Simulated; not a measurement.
HCl, closed-shell singlet (the spin of the measured ground state), most abundant isotopes (1.0078 and 34.9689 u). Constants from fifth-degree fits in 1/R to seven points on the lowest solution found; no spin–orbit coupling, no relativity up to Kr; ω_e x_e and α_e move by some per cent with the fit.

Correlated levels freeze the cores.

Programs: an electronic-structure code with Gaussian orbitals.

Total energies (hartree; each atom in its lowest state at that level) and vibrational constants (cm⁻¹):

| level | E(HCl) at r_e | E(H) | E(Cl) | ω_e | ω_e x_e |
|---|---|---|---|---|---|
| PBE/def2-TZVPP | -460.627434 | -0.499616 | -459.958430 | 2901 | 52 |
| B3LYP/def2-TZVPP | -460.836273 | -0.502154 | -460.167005 | 2951 | 51 |
| wB97M-V/def2-TZVPP | -460.790139 | -0.494111 | -460.125172 | 2996 | 49 |
| CCSD(T)/def2-QZVPP | -460.364771 | -0.499983 | -459.695345 | 3001 | 53 |

Work out D_e and D₀ in eV.


D_e = E(H) + E(Cl) − E(molecule), times 27.2114 eV; D₀ = D_e − (ω_e/2 − ω_e x_e/4)/8065.54.
- PBE/def2-TZVPP: D_e = 4.609, zero point 0.178, D₀ = 4.431 eV, 0.00 eV from the measured value
- B3LYP/def2-TZVPP: D_e = 4.547, zero point 0.181, D₀ = 4.366 eV, -0.07 eV from the measured value
- wB97M-V/def2-TZVPP: D_e = 4.649, zero point 0.184, D₀ = 4.465 eV, 0.03 eV from the measured value
- CCSD(T)/def2-QZVPP: D_e = 4.611, zero point 0.184, D₀ = 4.426 eV, -0.01 eV from the measured value
Measured D₀ = 4.433 eV [from 0 K enthalpies of formation in NIST CCCBDB]; it holds the spin–orbit terms that these runs lack.
